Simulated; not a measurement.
A rate constant, worked out

An elementary step of CH$_{6}$BN, closed shell (CH₃N ([CH2][NH]) + BH₃ → CH₆BN ([BH2][NH][CH3]); B–H broken or loosened, B–N, H–C formed or tightened). The start structure is the complex of the reactants, bound by 1.49 eV, and the electronic barrier above it is 1.173 eV by CCSD(T) at an estimated basis limit (MP2 extrapolated from triple and quadruple zeta, plus CCSD(T) − MP2 in triple zeta). Program: an electronic-structure code. Basis: def2-TZVPP and def2-QZVPP. Cores are frozen in the correlated methods. Extrapolation: Hartree–Fock as exp(−7.88 √X), correlation as X^−2.97. Harmonic wavenumbers at PBE0-D4/def2-TZVP, in cm⁻¹:

Start: 221, 378, 483, 728, 923, 938, 1063, 1080, 1125, 1150, 1168, 1179, 1423, 1471, 1734, 2421, 2454, 2502, 3140, 3254, 3536.

Saddle: 436i, 266, 469, 650, 837, 882, 1044, 1098, 1124, 1130, 1154, 1180, 1367, 1458, 1644, 2329, 2495, 2608, 3089, 3207, 3553.

(1) Work out the transition-state-theory rate constant at 500 K from these numbers alone (harmonic vibrations; rotation, path degeneracy and anharmonicity left out), and the Wigner tunnelling factor. Use 1 cm⁻¹ = 1.2398 × 10⁻⁴ eV and k_B = 8.617 × 10⁻⁵ eV/K.

T1 diagnostic: at most 0.017.

Answers

(1) Zero-point energies, half the sums: start 32371/2 cm⁻¹ = 2.0067 eV; saddle, real modes only, 31584/2 cm⁻¹ = 1.9580 eV.
Barrier with zero-point energy: 1.173 + 1.9580 − 2.0067 = 1.1243 eV.
k_BT = 0.04309 eV, so the barrier is 26.09 k_BT.
Vibrational partition functions from the zero-point level, ln q = −Σ ln(1 − exp(−hν/k_BT)): start 2.007, saddle 1.561.
k = (k_BT/h) exp(ln q‡ − ln q) exp(−E0/k_BT), with log₁₀(k_BT/h in s⁻¹) = 13.02: log₁₀ k = 13.02 + (-0.446 − 26.09)/2.3026 = 1.50, so k ≈ 3 × 10^(1) s⁻¹.
Wigner factor: 1 + (hν‡/k_BT)²/24 = 1 + (1.25)²/24 = 1.07. A change of 1 kcal/mol (0.043 eV) in the barrier would change k by a factor of 2.7 at this temperature.

Labels in which every atom is bracketed show which atoms are joined, not bond orders.

For scale, one of the runs: CCSD(T)/def2-TZVPP, 177 basis functions, launched by `dft run in.yaml --threads 2 --pin off --events-out ev --progress --plain --max-ram 4352MiB`. Time: 26 s of wall clock on 2 CPU threads of an Arm Neoverse V1; the host was shared. Peak host memory: 1.7 GiB.
